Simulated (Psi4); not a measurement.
**UTPSS/cc-pVQZ-DK (sfX2C, density fitting, sweep point 3) run of CH4NSi (SMILES C=N[SiH2])**

Aim: the energy change on altering one bond length of CH4NSi at UTPSS/cc-pVQZ-DK (sfX2C, density fitting, sweep point 3), from 2 runs. 

The calculation is run with Psi4 1.11.

## 1. The molecule

The species is CH4NSi (7 atoms), meant as a doublet with charge 0. As SMILES, `C=N[SiH2]`. Geometry: relaxed at GFN2-xTB.

Bond lengths: C1–N2 1.298 Å, N2–Si3 1.642 Å, C1–H4 1.080 Å, C1–H5 1.083 Å, Si3–H6 1.458 Å, Si3–H7 1.446 Å. Angles: C1–N2–Si3 141.5°, N2–C1–H4 117.7°, N2–C1–H5 124.7°, N2–Si3–H6 133.0°, N2–Si3–H7 110.5°, H4–C1–H5 117.6°, H6–Si3–H7 116.5°.

## 2. The energy at UTPSS/cc-pVQZ-DK (sfX2C, density fitting, sweep point 3)

Input file job.inp:

```
memory 1600 MB

molecule system {
  0 2
  C     -2.35027128    -0.39850545    -1.26471811
  N     -0.03106710    -0.81672073    -0.58235690
  Si     2.22738239     0.35991724     1.19077312
  H     -3.20801797    -1.71728862    -2.56432056
  H     -3.48652580     1.18020955    -0.62653870
  H      2.37738885     2.58438945     2.80943693
  H      4.47109201    -1.19198255     1.03770531
  units bohr
  symmetry c1
}

set basis cc-pVQZ-DK
set reference uks
set puream true
set scf_type df
set dft_radial_points 99
set dft_spherical_points 590
set maxiter 150
set relativistic x2c

energy_value = energy('tpss')
print_variables()
```

Command:

```sh
$ psi4 -i job.inp -o job.out -n 1
```

job.out:

```text
[...]
  Running in c1 symmetry.
[...]
  Nuclear repulsion =   94.134155503413567
[...]
  Multiplicity = 2
[...]
  Nalpha       = 16
  Nbeta        = 15
[...]
    Number of basis functions: 289
[...]
    WARNING: The X2C and Dirac Hamiltonians have substatially different eigenvalues!
             This is probably caused by the recontraction of the basis set.
[...]
   @DF-UKS iter   1:  -384.86540322961935    4.36467e-02   3.63753e-03 DIIS/ADIIS
[...]
   @DF-UKS iter  10:  -385.43144628917344   -6.46187e-07   7.68953e-07 DIIS
[...]
   @S^2 Observed:                7.672445770E-01
[...]
    Orbital Energies [Eh]
    ---------------------
    Alpha Occupied:
       1A    -65.854789     2A    -14.097148     3A    -10.036265
       4A     -5.150435     5A     -3.505961     6A     -3.498796
       7A     -3.498147     8A     -0.825918     9A     -0.596741
      10A     -0.487906    11A     -0.422820    12A     -0.396528
      13A     -0.334111    14A     -0.323078    15A     -0.215639
      16A     -0.165279
    Alpha Virtual:
      17A     -0.058880    18A     -0.026607    19A      0.011932
      20A      0.042610    21A      0.066317    22A      0.070520
      23A      0.102409    24A      0.115758    25A      0.117381
[...]
  @DF-UKS Final Energy:  -385.43144628917344
   => Energetics <=
    Nuclear Repulsion Energy =             94.1341555034135666
    One-Electron Energy =                -716.7340081600448229
    Two-Electron Energy =                 272.0288933105387059
    DFT Exchange-Correlation Energy =     -34.8604869430808861
    Empirical Dispersion Energy =           0.0000000000000000
    VV10 Nonlocal Energy =                  0.0000000000000000
    Total Energy =                       -385.4314462891734365
[...]
 Multipole Moments:
 ------------------------------------------------------------------------------------
     Multipole            Electronic (a.u.)      Nuclear  (a.u.)        Total (a.u.)
 ------------------------------------------------------------------------------------
 L = 1.  Multiply by 2.5417464519 to convert [e a0] to [Debye]
 Dipole X            :          0.8101090           -1.0609931           -0.2508841
 Dipole Y            :         -0.2552617            0.6114941            0.3562324
 Dipole Z            :          0.1688103           -0.0257262            0.1430841
 Magnitude           :                                                    0.4586038
[...]
```

It took 5.2 min on 1 thread of AMD EPYC 7R43 (Zen 3), shared host; peak memory 1.4 GiB.

## 3. The distorted shape

Input file calc.inp:

```
memory 1.6 GB

molecule mol {
  0 2
  C     -2.42527073    -1.51067541    -2.07400088
  N     -0.10606655    -1.92889070    -1.39163967
  Si     2.15238294    -0.75225273     0.38149035
  H     -3.28301742    -2.82945858    -3.37360333
  H     -3.56152525     0.06803959    -1.43582147
  H      2.37738885     2.58438945     2.80943693
  H      4.39609256    -2.30415251     0.22842254
  units bohr
  symmetry c1
}

set reference uks
set puream true
set scf_type df
set dft_radial_points 99
set dft_spherical_points 590
set maxiter 150
set relativistic x2c

energy_value, wavefunction = energy("tpss/cc-pVQZ-DK", return_wfn=True)
print_variables()
```

Command:

```sh
$ psi4 -i calc.inp -o calc.out -n 1
```

calc.out:

```text
[...]
  Running in c1 symmetry.
[...]
  Nuclear repulsion =   92.003685446951380
[...]
  Multiplicity = 2
[...]
  Nalpha       = 16
  Nbeta        = 15
[...]
    Number of basis functions: 289
[...]
    WARNING: The X2C and Dirac Hamiltonians have substatially different eigenvalues!
             This is probably caused by the recontraction of the basis set.
[...]
   @DF-UKS iter   1:  -384.73605753719562    6.67242e-02   3.75423e-03 DIIS/ADIIS
[...]
   @DF-UKS iter  14:  -385.36894191285057   -1.72780e-07   1.84850e-07 DIIS
[...]
   @S^2 Observed:                7.735721795E-01
[...]
    Orbital Energies [Eh]
    ---------------------
    Alpha Occupied:
       1A    -65.887679     2A    -14.117914     3A    -10.045885
       4A     -5.175452     5A     -3.530218     6A     -3.525940
       7A     -3.522976     8A     -0.841109     9A     -0.607455
      10A     -0.489037    11A     -0.432295    12A     -0.385159
      13A     -0.335941    14A     -0.297851    15A     -0.225376
      16A     -0.172090
    Alpha Virtual:
      17A     -0.104621    18A     -0.067599    19A      0.003228
      20A      0.032948    21A      0.056254    22A      0.077250
      23A      0.087143    24A      0.113275    25A      0.118323
[...]
  @DF-UKS Final Energy:  -385.36894191285057
   => Energetics <=
    Nuclear Repulsion Energy =             92.0036854469513798
    One-Electron Energy =                -712.0783235239427995
    Two-Electron Energy =                 269.4361333919717367
    DFT Exchange-Correlation Energy =     -34.7304372278309117
    Empirical Dispersion Energy =           0.0000000000000000
    VV10 Nonlocal Energy =                  0.0000000000000000
    Total Energy =                       -385.3689419128505733
[...]
 Multipole Moments:
 ------------------------------------------------------------------------------------
     Multipole            Electronic (a.u.)      Nuclear  (a.u.)        Total (a.u.)
 ------------------------------------------------------------------------------------
 L = 1.  Multiply by 2.5417464519 to convert [e a0] to [Debye]
 Dipole X            :          0.6669205           -1.0263854           -0.3594649
 Dipole Y            :         -1.1871655            1.1246936           -0.0624719
 Dipole Z            :         -0.5432844            0.3477091           -0.1955753
 Magnitude           :                                                    0.4139655
[...]
```

Wall time 7.1 min (1 thread of AMD EPYC 7R43 (Zen 3), shared host); peak memory 1.3 GiB.

## 4. Summary of results

At UTPSS/cc-pVQZ-DK (sfX2C, density fitting, sweep point 3):

| quantity | value |
| --- | --- |
| first shape: total energy | -385.43145 Eh |
| first shape: dipole moment | 1.17 D |
| first shape: HOMO energy (highest over α and β) | -4.50 eV |
| first shape: LUMO energy (lowest over α and β) | -2.99 eV |
| first shape: ⟨S²⟩ | 0.767 |
| distorted shape: total energy | -385.36894 Eh |
| distorted shape: dipole moment | 1.05 D |
| distorted shape: HOMO energy (highest over α and β) | -4.68 eV |
| distorted shape: LUMO energy (lowest over α and β) | -3.13 eV |
| distorted shape: ⟨S²⟩ | 0.774 |
| energy change with the Si3–H6 bond stretched from 1.458 to 2.187 Å | 1.701 eV |

**Reading.** With the Si3–H6 bond stretched from 1.458 to 2.187 Å the energy rises by 1.70 eV (39 kcal/mol). The first shape isn't relaxed at this level, so the change isn't measured from a minimum.
